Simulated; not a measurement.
`C/C=C/C(F)F` → `F[C]F` + `C=CC` at 500 K and 1 bar (formal loss of a carbene).

Computed with an electronic-structure code on PBE0-D4/def2-TZVP structures; ΔE is electronic, products minus reactants. CCSD(T)/CBS is the MP2 limit (def2-TZVPP, def2-QZVPP) plus CCSD(T) − MP2 in def2-TZVPP, frozen cores. This one scheme is used for every species. One conformer a species, not always the lowest.

```json
{"species": "`C/C=C/C(F)F`", "CCSD(T)/CBS energy (Eh)": "-355.38421", "H − E (kJ/mol)": "291.2", "S (J/(mol·K))": "399.3"}
{"species": "`F[C]F`", "CCSD(T)/CBS energy (Eh)": "-237.54028", "H − E (kJ/mol)": "37.4", "S (J/(mol·K))": "262.4"}
{"species": "`C=CC`", "CCSD(T)/CBS energy (Eh)": "-117.74610", "H − E (kJ/mol)": "238.4", "S (J/(mol·K))": "304.6"}
```

H − E and S are ideal-gas, rigid-rotor, harmonic terms from PBE0-D4/def2-TZVP, for one conformer and one mirror image of each species. 1 Eh = 2625.50 kJ/mol, R = 8.31446 J/(mol·K).

Problem. By hand: ΔE, ΔH, ΔS and ΔG.

Solution. ΔE = (-237.54028) + (-117.74610) − (-355.38421) = 0.09783 Eh = 256.9 kJ/mol. Δ(H − E) = 37.4 + 238.4 − 291.2 = -15.4, so ΔH = 241.5 kJ/mol. ΔS = 262.4 + 304.6 − 399.3 = 167.7 J/(mol·K). ΔG = 241.5 − 500 × (167.7)/1000 = 157.7 kJ/mol.

Problem. By hand: the equilibrium constant, and the temperature at which ΔG would vanish if ΔH and ΔS stayed fixed.

Solution. log₁₀ K = −ΔG/(RT ln 10) = -16.5. ΔG = 0 at ΔH/ΔS = 1440 K.

The number of gas molecules changes by +1, which sets the sign of ΔS. A doubt of 5 kJ/mol in ΔE shifts log₁₀ K by 0.5 here. Other conformers and mirror images would add mixing entropy, several J/(mol·K) or more a flexible species. These are equilibria of isolated gas molecules and say nothing of rates. Largest T1 diagnostic: 0.017 (customary marks: 0.02 for closed shells, 0.045 for open ones).

Wall times of runs on species here (3 to 12 atoms): PBE0-D4/def2-TZVPP single point (3 runs), 0.77 to 3 s each on 2 to 4 threads; CCSD(T)/def2-QZVPP single point, 17 s on one NVIDIA H100 GPU, with 2 threads; PBE0-D4/def2-TZVP relaxation (3 runs), 6.5 to 30 s each on 2 to 4 threads; PBE0-D4/def2-TZVP vibrational analysis (3 runs), 4.8 s to 2.9 min each on 2 to 4 threads. They ran on AMD EPYC 7R13 or Arm Neoverse V1 (where recorded). Some hosts and some GPUs were shared, and the program was a development build.
